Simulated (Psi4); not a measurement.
# BHF2 (SMILES FBF) at M06-L/def2-TZVPD (sweep point 6)

Aim: the vertical singlet–triplet gap of BHF2 at M06-L/def2-TZVPD (sweep point 6), from 2 runs. 

Program for the calculation: Psi4 1.11.

7 further runs of the same task are left out: 4 that didn't finish, 3 set aside as unsound or not needed.

## Step 1: The system as given

BHF2: 4 atoms, total charge 0, spin state singlet. As SMILES, `FBF`. The coordinates come from a PBE0-D4/def2-TZVP relaxation.

Bond lengths: F1–B2 1.313 Å, B2–F3 1.313 Å, B2–H4 1.191 Å. Angles: F1–B2–F3 118.1°, F1–B2–H4 121.0°, F3–B2–H4 121.0°.

## Step 2: A single-point energy at M06-L/def2-TZVPD (sweep point 6)

Input file calc.inp:

```
memory 1600 MB

molecule mol {
  0 1
  F      2.18131087     0.86341587    -0.68389188
  B     -0.00359048    -0.05858151     0.04762110
  F     -2.07000600     0.99909820    -0.82940080
  H     -0.10771439    -1.80393256     1.46567158
  units bohr
  symmetry c1
}

set {
  basis def2-TZVPD
  puream true
  scf_type pk
  dft_radial_points 99
  dft_spherical_points 590
}

e, wfn = energy("m06-l", return_wfn=True)
```

On the command line:

```console
$ psi4 -i calc.inp -o calc.out -n 1
```

calc.out, shortened:

```text
[...]
  Running in c1 symmetry.
[...]
  Nuclear repulsion =   61.888554693034997
[...]
  Multiplicity = 1
[...]
  Nalpha       = 12
  Nbeta        = 12
[...]
    Number of basis functions: 126
[...]
   @RKS iter   1:  -225.22874782527433   -4.73114e-01   4.20685e-03 DIIS/ADIIS
[...]
   @RKS iter   7:  -225.31164225431348   -2.25640e-07   8.62243e-07 DIIS
[...]
    Orbital Energies [Eh]
    ---------------------
    Doubly Occupied:
       1A    -24.523778     2A    -24.523699     3A     -6.751808
       4A     -1.228592     5A     -1.202561     6A     -0.549544
       7A     -0.501160     8A     -0.473203     9A     -0.454854
      10A     -0.404799    11A     -0.385645    12A     -0.345571
[...]
  @RKS Final Energy:  -225.31164225431348
   => Energetics <=
    Nuclear Repulsion Energy =             61.8885546930349975
    One-Electron Energy =                -435.3278688119451090
    Two-Electron Energy =                 173.5551024789145345
    DFT Exchange-Correlation Energy =     -25.4274306143179309
    Empirical Dispersion Energy =           0.0000000000000000
    VV10 Nonlocal Energy =                  0.0000000000000000
    Total Energy =                       -225.3116422543134831
[...]
 Multipole Moments:
 ------------------------------------------------------------------------------------
     Multipole            Electronic (a.u.)      Nuclear  (a.u.)        Total (a.u.)
 ------------------------------------------------------------------------------------
 L = 1.  Multiply by 2.5417464519 to convert [e a0] to [Debye]
 Dipole X            :          0.0550044           -0.0675938           -0.0125893
 Dipole Y            :          0.9242760           -1.1322755           -0.2079994
 Dipole Z            :         -0.7509362            0.9199550            0.1690187
 Magnitude           :                                                    0.2683087
[...]
```

Run time: 21 s. Hardware: 1 thread of AMD EPYC 9R14 (Zen 4), shared host; peak memory 0.81 GiB.

## Step 3: The triplet, same level

calc.inp, as its differences from that of step 2:

```diff
@@ -2,4 +2,4 @@
 
-molecule mol {
-  0 1
+molecule {
+  0 3
   F      2.18131087     0.86341587    -0.68389188
@@ -14,2 +14,3 @@
   basis def2-TZVPD
+  reference uks
   puream true
@@ -18,4 +19,6 @@
   dft_spherical_points 590
+  maxiter 150
 }
 
-e, wfn = energy("m06-l", return_wfn=True)
+energy("m06-l")
+print_variables()
```

On the command line:

```console
$ psi4 -n 1 calc.inp calc.out
```

calc.out, shortened:

```text
[...]
  Running in c1 symmetry.
[...]
  Nuclear repulsion =   61.888554693034997
[...]
  Multiplicity = 3
[...]
  Nalpha       = 13
  Nbeta        = 11
[...]
    Number of basis functions: 126
[...]
   @UKS iter   1:  -224.95411398779970   -1.98480e-01   3.53398e-03 DIIS/ADIIS
[...]
   @UKS iter  10:  -225.02926187432925   -6.33393e-08   6.42989e-07 DIIS
[...]
   @S^2 Observed:                2.005428074E+00
[...]
    Orbital Energies [Eh]
    ---------------------
    Alpha Occupied:
       1A    -24.549685     2A    -24.549676     3A     -6.719547
       4A     -1.249970     5A     -1.225641     6A     -0.586083
       7A     -0.526420     8A     -0.523969     9A     -0.472101
      10A     -0.423064    11A     -0.421618    12A     -0.416211
      13A     -0.084983
    Alpha Virtual:
      14A     -0.003527    15A      0.027270    16A      0.041491
      17A      0.075966    18A      0.084600    19A      0.096020
      20A      0.098069    21A      0.123004    22A      0.126272
      23A      0.133693    24A      0.156579    25A      0.167818
[...]
  @UKS Final Energy:  -225.02926187432925
   => Energetics <=
    Nuclear Repulsion Energy =             61.8885546930349975
    One-Electron Energy =                -434.7962986870328450
    Two-Electron Energy =                 173.2306713031104550
    DFT Exchange-Correlation Energy =     -25.3521891834418724
    Empirical Dispersion Energy =           0.0000000000000000
    VV10 Nonlocal Energy =                  0.0000000000000000
    Total Energy =                       -225.0292618743292508
[...]
 Multipole Moments:
 ------------------------------------------------------------------------------------
     Multipole            Electronic (a.u.)      Nuclear  (a.u.)        Total (a.u.)
 ------------------------------------------------------------------------------------
 L = 1.  Multiply by 2.5417464519 to convert [e a0] to [Debye]
 Dipole X            :          0.0499024           -0.0675938           -0.0176914
 Dipole Y            :          0.8366274           -1.1322755           -0.2956481
 Dipole Z            :         -0.6798015            0.9199550            0.2401534
 Magnitude           :                                                    0.3813062
[...]
```

Run time: 48 s. Hardware: 1 thread of AMD EPYC 9R14 (Zen 4), shared host; peak memory 0.81 GiB.

## Step 4: Results

At M06-L/def2-TZVPD (sweep point 6):

| quantity | value |
| --- | --- |
| singlet: total energy | -225.31164 Eh |
| singlet: dipole moment | 0.68 D |
| singlet: HOMO energy | -9.40 eV |
| singlet: LUMO energy | -0.91 eV |
| singlet: HOMO–LUMO gap | 8.50 eV |
| triplet: total energy | -225.02926 Eh |
| triplet: dipole moment | 0.97 D |
| triplet: HOMO energy (highest over α and β) | -2.31 eV |
| triplet: ⟨S²⟩ | 2.005 |
| vertical energy of the triplet above the singlet | 7.684 eV |

At this shape the triplet lies 7.68 eV (177 kcal/mol) above the singlet.
